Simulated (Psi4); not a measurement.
Vertical ionisation from total energies

System: hydrogen fluoride (hydrogen fluoride), singlet, geometry from GFN2-xTB. Level: HF/3-21G in Psi4. Sums are taken with unrounded values, so a last digit can differ.

Total energies at one geometry, open shells unrestricted:

```csv
state,E (Eh)
"charge +0, multiplicity 1",-99.46017
"charge +1, multiplicity 2",-98.95866
"charge +0, multiplicity 3",-99.13046
```

Q: Work out the vertical ionisation energy, the singlet-triplet gap.

A: IP = E(+1) - E(0) = 0.50151 Eh × 27.2114 eV/Eh = 13.65 eV. The triplet lies 0.32971 Eh = 8.97 eV above the singlet. All are values of this method in this basis, for the states on which the SCF converged; none is measured.
